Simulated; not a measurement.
input.yaml

```yaml
crystal:
  lattice:
    - [-1.9383559128, 1.943971147, 1.5733331379]
    - [1.943971147, -1.9383559128, 1.5733331379]
    - [1.9366485547, 1.9366485547, -1.5665265307]
  atoms:
    - { symbol: Pa, position: [0.0, 0.0, 0.0] }
hamiltonian:
  xc: r2scan
  pseudopotentials:
    kind: paw
    paw:
      Pa: "pseudopotentials/Pa.paw"
basis:
  ecutwfc: 500
  fft_grid_basis: typed
kpoints:
  mp_grid: { grid: [21, 21, 19], shift: [0, 0, 0] }
magnetization:
  spin_polarized: false
scf:
  occupations: { method: fermi_dirac, width: 0.1 }
```

Output

```
band count auto-derived: 16 (N_el = 13.0; filled up to band 7; 11 by the electrons, moments and atoms)
Engine: dft, x86_64-unknown-linux-gnu
Pseudopotentials: kind: paw
Pseudopotential: Pa, paw, valence charge 13, recommended cutoff 500 eV (meta_gga) 
Functional definition: r2SCAN
  parameter k0 = 0.174
  parameter k1 = 0.065
  parameter a1 = 4.9479
  exchange = r2scan_x(k0 = k0, k1 = k1, a1 = a1)
  correlation = r2scan_c
Crystal: 1 atoms, lattice volume = 23.693 Å³
Basis set: ecut = 500 eV, 581 PW (Γ), exchange–correlation on 96×96×96 points (64 copies of the dense FFT grid, shifted against one another)
Bands: 16, of which v1, the nominal top of the filled ones, is band 7 counted from 1 (6 counted from 0)
Symmetry: 4 space group operations
Space group: C2/m (ITA 12), of the structure as read, at distance tolerance 2.9e-5 Å
k-points: 2200 of 8379
Non-local potential: Pa, projectors of the file, l = 0: 3, l = 1: 2, l = 2: 2, l = 3: 3
PAW form: soft (Blöchl's): semilocal exchange-correlation on the pseudo side does not see the compensation charge
PAW frozen core: Pa, regenerated for the run's functional (the file was generated under x = pbe(κ = 0.804, μ = 0.2195149727645171), c = pbe(β = 0.06672455060314922))
PAW one-centre angular grid: Pa, 2702 points (default); XC on 160 Gauss nodes
Initial density: superposition of atomic densities (chi_scale 0.1, normalization cell)
Initial wavefunctions: pseudopotential atomic-orbital guess
Functional: x = r2scan, c = r2scan; τ floored in thin density (d = 2e-4 eV/Å³)
SCF iter   1: F=—  HF=-13658.164003 eV  |F-HF|=—  |Δ(HF+E_count)|=         —  Δρ=6.86e-2  dr2=1.32e0  dr2_τ=1.74e-2  ethr=3.10e-3  ⟨swp⟩=5.8  Hψ=186863  notcnv=0  defer=43
SCF iter   2: F=—  HF=-13657.745978 eV  |F-HF|=—  |Δ(HF+E_count)|=   4.18e-1  Δρ=3.91e-2  dr2=4.31e-1  dr2_τ=1.04e-2  ethr=3.10e-3  ⟨swp⟩=3.0  Hψ=80321  notcnv=0  defer=2422
SCF iter   3: F=—  HF=-13657.593324 eV  |F-HF|=—  |Δ(HF+E_count)|=   1.53e-1  Δρ=2.81e-3  dr2=1.04e-3  dr2_τ=7.93e-5  ethr=3.10e-3  ⟨swp⟩=2.5  Hψ=65748  notcnv=0  defer=2422
SCF iter   4: F=—  HF=-13657.604619 eV  |F-HF|=—  |Δ(HF+E_count)|=         —  Δρ=6.83e-3  dr2=4.50e-3  dr2_τ=6.93e-4  ethr=8.02e-6  ⟨swp⟩=2.4  Hψ=78480  notcnv=0  defer=1318
Mixer restart at iter 4: flushing history
iteration 4: the lowest order of the open f orbitals that was found in this iteration's bands is taken; no other order was found there
SCF iter   5: F=—  HF=-13657.603901 eV  |F-HF|=—  |Δ(HF+E_count)|=   7.17e-4  Δρ=1.91e-3  dr2=3.58e-4  dr2_τ=2.16e-5  ethr=8.02e-6  ⟨swp⟩=2.0  Hψ=68734  notcnv=0  defer=1318
SCF iter   6: F=—  HF=-13657.603702 eV  |F-HF|=—  |Δ(HF+E_count)|=         —  Δρ=1.66e-3  dr2=6.94e-4  dr2_τ=7.73e-6  ethr=2.76e-6  ⟨swp⟩=2.0  Hψ=49868  notcnv=0  defer=1303
Mixer restart at iter 6: flushing history
SCF iter   7: F=—  HF=-13657.600192 eV  |F-HF|=—  |Δ(HF+E_count)|=   3.51e-3  Δρ=6.58e-4  dr2=5.22e-5  dr2_τ=8.35e-6  ethr=2.76e-6  ⟨swp⟩=2.0  Hψ=63986  notcnv=0  defer=1301
SCF iter   8: F=—  HF=-13657.600225 eV  |F-HF|=—  |Δ(HF+E_count)|=   3.36e-5  Δρ=8.72e-4  dr2=1.88e-4  dr2_τ=1.77e-6  ethr=4.01e-7  ⟨swp⟩=2.1  Hψ=48162  notcnv=0  defer=1285  recentre
SCF iter   9: F=—  HF=-13657.599454 eV  |F-HF|=—  |Δ(HF+E_count)|=   7.71e-4  Δρ=4.47e-4  dr2=2.26e-5  dr2_τ=2.87e-6  ethr=4.01e-7  ⟨swp⟩=2.0  Hψ=52323  notcnv=0  defer=1285
SCF iter  10: F=—  HF=-13657.598694 eV  |F-HF|=—  |Δ(HF+E_count)|=   7.61e-4  Δρ=2.67e-5  dr2=1.10e-7  dr2_τ=3.50e-9  ethr=1.74e-7  ⟨swp⟩=3.6  Hψ=75362  notcnv=0  defer=1276
SCF iter  11: F=-13657.598693 eV  HF=-13657.598693 eV  |F-HF|=2.53e-9  |Δ(HF+E_count)|=   1.08e-6  Δρ=1.03e-5  dr2=1.66e-8  dr2_τ=1.69e-10  ethr=7.69e-10  ⟨swp⟩=4.4  Hψ=151365  notcnv=0
SCF 1 converged in 11 iterations: F = -13657.598693 eV  dr2 = 1.66e-8
SCF converged after 11 iterations
Free energy (F): -13657.598693 eV
Harris-Foulkes:  -13657.598693 eV  (|F-HF|=2.53e-9)
Internal energy: -13657.531435 eV  (E = F + TS)
E sigma→0 (E₀):  -13657.565064 eV
Entropy (-TS):   -0.067257 eV (-67.257 meV/atom)
Fermi energy:    21.338116 eV
--- Per-component energies (eV) ---
  E_band       = 70.253757
  E_kinetic    = 253.719054
  E_local      = -256.609589  (includes V_loc(G=0)·N_el)
  E_nonlocal   = 186.588404
  E_hartree    = 85.961967
  E_xc         = -222.194967
  E_vxc        = -198.288525  (∫ρ·V_xc dr)
  E_paw        = -12483.823187  (= ΣΔE_a)
  E_vpaw       = -97.721770  (= ΣTr[D̂ρ^β])
  E_aug_tail   = 0.000002  (compensation charges beyond the density's cutoff)
  E_vtau       = 10.643886  (kinetic-family band-sum trace: ∫τ·v_τ [+ j·A + Jᵃ·Aᵃ] dr)
  E_ewald      = -1221.370065
  E_core_change = 0.196945  (= ΣΔE_core)
  E_smearing   = -0.067257  (= −TS)
  E_closure    = 0.000000  (closes the sum)
  Σ components = -13657.598693   (vs F -13657.598693, Δ=0.00e0)
--- Band table (eV; the first three rows and the last of 2200) ---
  k-point 0: bands = ["-21.8681", "4.2050", "4.2158", "4.8302", "16.6460", "20.7871", "20.7913", "20.9694", "22.1374", "23.5122", "23.5148", "24.0768", "24.7223", "24.7411", "25.0048", "25.0160"]
  k-point 1: bands = ["-21.8541", "4.0474", "4.2133", "4.8024", "16.8337", "20.6225", "20.7845", "21.1878", "22.1480", "23.4908", "23.5082", "24.1163", "24.3087", "24.7323", "24.9805", "25.5647"]
  k-point 2: bands = ["-21.8132", "3.5876", "4.2373", "4.7232", "17.3133", "20.4783", "20.7654", "21.5168", "22.1798", "23.4671", "23.5004", "23.8803", "24.2181", "24.7313", "24.8782", "26.3824"]
  k-point 2199: bands = ["-20.8529", "0.8798", "0.8933", "2.9135", "16.6745", "17.5075", "22.1064", "22.6836", "22.6937", "23.1891", "23.8661", "23.8844", "24.1564", "32.1325", "32.2238", "32.7517"]
```

Run time: the run behind this took 44 s (wall time) on 4 threads (processor not recorded). The program was a development build.
